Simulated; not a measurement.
Geometry optimisation, RKS B3LYP-D4/6-31G* in the program.

Input file:

```yaml
crystal:
  periodic: [false, false, false]
  atoms:
    - { symbol: "N", position_ang: [1.3846, -2.6976, 0.0736] }
    - { symbol: C, position_ang: [0.6702, -1.3498, 0.0264] }
    - { symbol: C, position_ang: [0.0985, -0.2754, -0.0153] }
    - { symbol: C, position_ang: [-0.4909, 1.1067, -0.0414] }
    - { symbol: C, position_ang: [-1.1061, 2.1586, -0.0822] }
    - { symbol: O, position_ang: [-1.7095, 3.3656, -0.0948] }
    - { symbol: H, position_ang: [2.3633, -2.6083, -0.122] }
    - { symbol: H, position_ang: [1.20175, -1.64133, 0.93225] }
    - { symbol: H, position_ang: [-2.0879, 3.5736, 0.8181] }
basis:
  gaussian: { orbitals: "6-31G*" }
hamiltonian:
  xc: b3lyp
  dispersion: d4
relax:
  f_tol: 0.02
  max_steps: 50
```

Run as:

```bash
$ dft run input.yaml --threads 2 --pin off --max-ram 3072MiB --backend cpu --events-out ev --progress --plain --runs-dir out
```

Problem. Where does it end, and by what steps?

Solution. The forces met the threshold. After 17 steps the energy has fallen by 4.169 eV; H8 moved furthest, 1.18 Å. Parted: C2–H8 (1.09 → 2.01 Å). Joined: N1–H8 (1.37 → 1.01 Å).

```json
{"step": "0", "energy less start (eV)": "0.0000", "largest force component (eV/Å)": "5.658", "accepted": "yes"}
{"step": "1", "energy less start (eV)": "-1.0700", "largest force component (eV/Å)": "2.586", "accepted": "yes"}
{"step": "2", "energy less start (eV)": "-1.8003", "largest force component (eV/Å)": "3.107", "accepted": "yes"}
{"step": "3", "energy less start (eV)": "-2.9108", "largest force component (eV/Å)": "3.239", "accepted": "yes"}
{"step": "4", "energy less start (eV)": "-3.5914", "largest force component (eV/Å)": "2.085", "accepted": "yes"}
{"step": "5", "energy less start (eV)": "-3.8911", "largest force component (eV/Å)": "1.144", "accepted": "yes"}
{"step": "6", "energy less start (eV)": "-4.0165", "largest force component (eV/Å)": "0.919", "accepted": "yes"}
{"step": "7", "energy less start (eV)": "-4.1022", "largest force component (eV/Å)": "0.964", "accepted": "yes"}
{"step": "8", "energy less start (eV)": "-4.1488", "largest force component (eV/Å)": "0.333", "accepted": "yes"}
{"step": "9", "energy less start (eV)": "-4.1655", "largest force component (eV/Å)": "0.338", "accepted": "yes"}
{"step": "10", "energy less start (eV)": "-4.1676", "largest force component (eV/Å)": "0.320", "accepted": "yes"}
{"step": "11", "energy less start (eV)": "-4.1682", "largest force component (eV/Å)": "0.046", "accepted": "yes"}
{"step": "12", "energy less start (eV)": "-4.1664", "largest force component (eV/Å)": "0.033", "accepted": "no"}
{"step": "13", "energy less start (eV)": "-4.1670", "largest force component (eV/Å)": "0.318", "accepted": "no"}
{"step": "14", "energy less start (eV)": "-4.1689", "largest force component (eV/Å)": "0.029", "accepted": "yes"}
{"step": "15", "energy less start (eV)": "-4.1689", "largest force component (eV/Å)": "0.031", "accepted": "yes"}
{"step": "16", "energy less start (eV)": "-4.1689", "largest force component (eV/Å)": "0.087", "accepted": "no"}
{"step": "17", "energy less start (eV)": "-4.1690", "largest force component (eV/Å)": "0.008", "accepted": "yes"}
```

```xyz
9
Properties=species:S:1:pos:R:3
N 1.401 -2.292 0.150
C 0.732 -1.123 0.138
C 0.083 -0.093 0.083
C -0.637 1.062 0.029
C -1.257 2.106 0.006
O -2.022 3.167 -0.119
H 2.332 -2.275 -0.252
H 1.371 -2.810 1.022
H -1.681 3.890 0.437
```

Whether the end is a true minimum wasn't checked by a vibrational analysis.

Run time: 36 s on 2 threads of Intel(R) Xeon(R) 6975P-C (Granite Rapids) (shared host), peak memory 0.21 GiB.
